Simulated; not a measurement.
Reactions of tetrahydrofuran (`C1CCOC1`).

Program: an electronic-structure code. Geometries: PBE0-D4/def2-TZVP. ΔE: electronic, gas phase. CBS: MP2 limit from def2 TZ/QZ plus the TZ coupled-cluster correction, frozen cores. This one scheme is used for every species, atoms too. Functionals use def2-TZVPP. Open shells (•) are unrestricted, without spin–orbit coupling. Spin–orbit coupling would lower the free atoms: a little for C, O. Each species was taken in one conformer, which may not be the lowest.

| reaction | PBE-D4 (kcal/mol) | ωB97X-V (kcal/mol) | HF/CBS(def2) (kcal/mol) | CCSD(T)/CBS(def2) (kcal/mol) |
| --- | --- | --- | --- | --- |
| `C1CCOC1` → `CC1(C)CO1` | 10.8 | 12.8 | 15.0 | 12.8 |
| `C1CCOC1` → `CCCC=O` | -4.9 | -2.7 | -6.8 | -4.2 |
| `C1CCOC1` → `CC1COC1` | 16.9 | 17.6 | 18.5 | 18.0 |
| `C1CCOC1` → `C=COCC` | 10.4 | 13.8 | 9.3 | 11.3 |
| `C1CCOC1` → `C=CCCO` | 10.4 | 13.0 | 9.1 | 8.7 |
| `C1CCOC1` → `OCC1CC1` | 12.8 | 14.3 | 15.3 | 13.7 |
| `C1CCOC1` → `C=C(C)CO` | 6.7 | 9.9 | 5.7 | 5.8 |
| `C1CCOC1` → 4 C• + 8 H• + O• | 1291.6 | 1264.8 | 932.2 | 1261.0 |
| `C1CCOC1` → `CCC(C)=O` | -12.4 | -10.2 | -14.6 | -11.3 |

Largest T1 diagnostic: 0.013, for `CCC(C)=O`.

Wall times of runs on species here (13 atoms): PBE-D4/def2-TZVPP single point (9 runs), 2 to 2.9 s each; CCSD(T)/def2-TZVPP single point (9 runs), 97 s to 3.7 min each. They ran on 4 threads of various Arm Neoverse and Intel Xeon processors. The hosts were shared with other jobs. The program was a development build.
